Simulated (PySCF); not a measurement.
Isomers of C4H7Cl side by side.

PySCF, CAM-B3LYP/def2-SVPD, density fitting, gas phase; each molecule at its own PBE0-D3(BJ)/def2-SVP geometry, one conformer. Singlet excitations by full TDDFT with frozen cores, triplets by Tamm–Dancoff TDDFT and ionisation energies by ΔSCF, from the lowest of the holes tried. 

Torsions of the conformers computed, which needn't be the lowest (atom-mapped SMILES):
- `[CH2:1]=[CH:2][C@H:3]([CH3:4])[Cl:5]`: C1–C2–C3–C4 -122°
- `[CH3:1][CH2:2]/[CH:3]=[CH:4]\[Cl:5]`: C1–C2–C3–C4 115°
- `[CH2:1]=[C:2]([Cl:3])[CH2:4][CH3:5]`: C1–C2–C4–C5 116°
- `[CH3:1]/[CH:2]=[CH:3]\[CH2:4][Cl:5]`: C2–C3–C4–Cl5 117°
- `[CH3:1]/[CH:2]=[CH:3]/[CH2:4][Cl:5]`: C2–C3–C4–Cl5 117°

Reference: `C=C[C@H](C)Cl`, with HOMO energy -9.20 eV, LUMO energy 0.62 eV, lowest singlet excitation 6.77 eV, lowest triplet excitation 4.29 eV, mean polarisability 65.7 au, dipole moment 2.19 D and vertical ionisation energy 10.10 eV.

Changes against it:

```
 molecule  Δ electronic energy (kcal/mol)  Δ HOMO energy (eV)  Δ LUMO energy (eV)  Δ lowest singlet excitation (eV)  Δ lowest triplet excitation (eV)  Δ mean polarisability (au)  Δ dipole moment (D)  Δ vertical ionisation energy (eV)
C=C(Cl)CC                            -0.9               +0.54               +0.26                             -0.11                             -0.15                        -1.3                -0.48                              -0.55
C/C=C\CCl                            +0.4               +0.40               +0.11                             -0.14                             -0.09                        +0.7                +0.26                              -0.46
CC(C)=CCl                            -2.9               +1.00               +0.62                             -0.25                             -0.20                        -0.2                -0.12                              -1.05
C/C=C/CCl                            -1.0               +0.39               +0.14                             -0.04                             -0.08                        +1.5                +0.30                              -0.45
```

Rows whose labels were lost:

```json
{"row": "P", "Δ electronic energy (kcal/mol)": "+4.7", "Δ HOMO energy (eV)": "+0.11", "Δ LUMO energy (eV)": "+0.75", "Δ lowest singlet excitation (eV)": "+0.12", "Δ lowest triplet excitation (eV)": "+1.98", "Δ mean polarisability (au)": "-4.5", "Δ dipole moment (D)": "-0.03", "Δ vertical ionisation energy (eV)": "-0.08"}
{"row": "Q", "Δ electronic energy (kcal/mol)": "-4.1", "Δ HOMO energy (eV)": "+0.93", "Δ LUMO energy (eV)": "+0.62", "Δ lowest singlet excitation (eV)": "-0.43", "Δ lowest triplet excitation (eV)": "-0.15", "Δ mean polarisability (au)": "-0.2", "Δ dipole moment (D)": "-0.45", "Δ vertical ionisation energy (eV)": "-0.99"}
{"row": "R", "Δ electronic energy (kcal/mol)": "+0.7", "Δ HOMO energy (eV)": "+0.67", "Δ LUMO energy (eV)": "+0.37", "Δ lowest singlet excitation (eV)": "-0.10", "Δ lowest triplet excitation (eV)": "-0.13", "Δ mean polarisability (au)": "-0.7", "Δ dipole moment (D)": "-0.49", "Δ vertical ionisation energy (eV)": "-0.67"}
```

Question: Which row belongs to which of `CC/C=C\Cl`, `C/C=C(/C)Cl` and `C[C@@H]1C[C@H]1Cl`?

Answer: P = `C[C@@H]1C[C@H]1Cl`, Q = `C/C=C(/C)Cl` and R = `CC/C=C\Cl`. P and Q are told apart most clearly by the lowest triplet excitation (+1.98 against -0.15 eV); P and R are told apart most clearly by the lowest triplet excitation (+1.98 against -0.13 eV); Q and R are told apart most clearly by the electronic energy (-4.1 against +0.7 kcal/mol); R comes close to the labelled row of `C=C(Cl)CC` in every column.

Question: Which row has the smallest HOMO–LUMO gap and which the largest, and does the HOMO or the LUMO shift more there?

Answer: Smallest, counted from the reference: `CC(C)=CCl`, -0.38 eV (HOMO +1.00, LUMO +0.62), the larger shift being that of the HOMO. Largest: P, +0.64 eV (HOMO +0.11, LUMO +0.75), the larger shift being that of the LUMO.

Timing: 8 timed runs behind this (TDDFT CAM-B3LYP/def2-SVPD; inputs of 12 atoms) needed 29 s to 1.9 min of wall time each (median 44 s), on one thread of Intel Xeon Platinum 8375C (where recorded). Some hosts were shared with other jobs.
